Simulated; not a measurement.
## CO: the interaction energy of a dimer with the counterpoise correction, step by step

With the DFT code, driven from Python.

Run as a notebook:

**Cell 1**
```python
import dft as az
```

**Cell 2**
```python
FIRST = [
    ("C", (0.0, 0.0, -0.655)),
    ("O", (0.0, 0.0, 0.655)),
]
SECOND = [
    ("C", (2.6125, 1.9083, 0.7057)),
    ("O", (1.8717, 2.9288, 0.3509)),
]
```

**Cell 3**
```python
def energy(atoms, ghosts=()):
    molecule = az.Crystal.molecule()
    for symbol, xyz in atoms:
        molecule = molecule.atom(symbol, xyz)
    calc = (
        molecule.calculation()
        .basis(gaussian="def2-SVPD")
        .correlation("mp2")
    )
    deck = calc.input()
    if ghosts:
        deck = deck.set(az.key.basis.gaussian.ghost_atoms, [{"symbol": s, "position_ang": list(xyz)} for s, xyz in ghosts])
    return az.Session.from_dict(deck).plan().execute().report["free_energy_ev"]

# monomers in their own basis and in the basis of the dimer
both = energy(FIRST + SECOND)
alone = energy(FIRST) + energy(SECOND)
ghosted = energy(FIRST, SECOND) + energy(SECOND, FIRST)
print(f"dimer {both:.6f} eV")
print(f"interaction, uncorrected   {96.485332 * (both - alone):8.3f} kJ/mol")
print(f"interaction, counterpoise  {96.485332 * (both - ghosted):8.3f} kJ/mol")
print(f"basis-set superposition    {96.485332 * (alone - ghosted):8.3f} kJ/mol")
```
Output:
```text
dimer -6144.788985 eV
interaction, uncorrected     -1.616 kJ/mol
interaction, counterpoise     1.545 kJ/mol
basis-set superposition       3.160 kJ/mol
```

Uncorrected it is -1.616 kJ/mol, with the counterpoise correction 1.545 kJ/mol; the difference, 3.16 kJ/mol, is the superposition error. The sign changes with the correction, so this basis doesn't settle it.

Notes:
- Total energies depend on the basis set; only differences at equal settings carry meaning.
- The dimer is a generated trial pose of unrelaxed monomers, not a minimum, so the figure is no binding energy, and the basis set is small.
- The spin state was assumed, and another may lie lower.
- It ran for 2.2 s on 1 thread of Arm Neoverse V2, with other jobs on the host, peak memory 0.18 GiB.
